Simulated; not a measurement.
Breaking the B1–H2 bond in BH3 (SMILES B) (multiplicity 1 held, fragments rigid). Energies count from the point at 1.189 Å.
Geometry at that point (charge 0, multiplicity 1):
```xyz
4

B      0.0000     0.0000     0.0000
H     -0.1273     1.1826    -0.0014
H     -0.9604    -0.7015    -0.0150
H      1.0877    -0.4811     0.0164
```

Signs of static correlation in cc-pVTZ, with CASSCF(2,2), from runs.

```csv
R (Å),T1 of restricted CCSD,⟨S²⟩ of UHF,largest double amplitude of restricted CCSD,weight of the CASSCF reference in MRCISD,CASSCF natural occupations
0.952,0.006,0.000,0.035,0.951,1.99 0.01
1.070,0.006,0.000,0.037,0.950,1.99 0.01
1.189,0.006,0.000,0.038,0.950,1.98 0.02
1.308,0.007,0.000,0.039,0.950,1.98 0.02
1.427,0.008,0.000,0.040,0.950,1.97 0.03
1.606,0.010,0.000,0.068,0.950,1.95 0.05
1.784,?,0.000,0.108,0.950,1.92 0.08
2.081,0.023,0.417,0.191,0.950,1.85 0.15
2.379,0.037,0.737,0.288,0.951,1.75 0.25
2.736,?,0.899,0.423,0.951,1.58 0.42
3.211,0.094,0.973,0.617,0.952,1.35 0.65
3.806,0.125,0.997,0.818,0.952,1.17 0.83
```

What belongs in the gaps?


- 1.784, T1 of restricted CCSD: 0.014
- 2.736, T1 of restricted CCSD: 0.060

Doubts at one or more of the structures used: a restricted determinant that unrestricted orbitals would lower (R-CCSD(T)/cc-pVTZ); other coupled-cluster roots lie near (R-CCSD(T)/cc-pVTZ); T1 above 0.05 (R-CCSD(T)/cc-pVTZ, U-CCSD(T)/cc-pVTZ); a spin-contaminated determinant (U-CCSD(T)/cc-pVTZ).
